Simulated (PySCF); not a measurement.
Start geometry of `C#CC1=CC1=O` from GFN2-xTB (Å):
```
atom  x, y, z in Å
C1     2.380    0.056    0.191
C2     1.156    0.072    0.046
C3    -0.228    0.005   -0.044
C4    -1.318    0.410   -0.660
C5    -1.497   -0.506    0.407
O6    -2.123   -1.179    1.163
H7     3.413    0.101    0.287
H8    -1.728    1.022   -1.443
```

Q: What comes out of this run: PBE0-D3(BJ)/def2-SVP geometry optimisation, gas phase in PySCF?

A: 
```
atom  x, y, z in Å
C1     2.381    0.141    0.163
C2     1.172    0.084    0.057
C3    -0.218   -0.023   -0.015
C4    -1.352    0.367   -0.646
C5    -1.500   -0.547    0.428
O6    -2.144   -1.236    1.163
H7     3.451    0.200    0.249
H8    -1.735    0.995   -1.453
```

The energy falls by 0.114 eV over 8 energy and gradient evaluations, the largest force component goes from 0.0677 to 4.1e-04 Eh/bohr, and the atoms move by 0.038 Å rms after alignment. The bond that changes most is C3–C4 (unsaturated ring carbon to unsaturated ring CH carbon), which lengthens by 0.039 Å. Bonds longer at the end by more than 0.005 Å: 6 of 8; shorter: 1. Among the angles that change most is C5–C4–H8, from 150.2° to 153.3°. Rotational constants go from 12116, 2286, 1923 to 12461, 2224, 1887 MHz. The orientation of the end geometry is arbitrary; only internal coordinates are fixed.

The run used 94 basis functions and 60 SCF cycles in all.

PBE0-D3(BJ)/def2-SVP frequencies: not computed here.

The PBE0-D3(BJ)/def2-SVP geometry optimisation behind this (8 atoms in its input) took 23 s of wall time on one thread of Intel Xeon Platinum 8488C, with a peak memory of 0.38 GiB. The host was shared with other jobs.
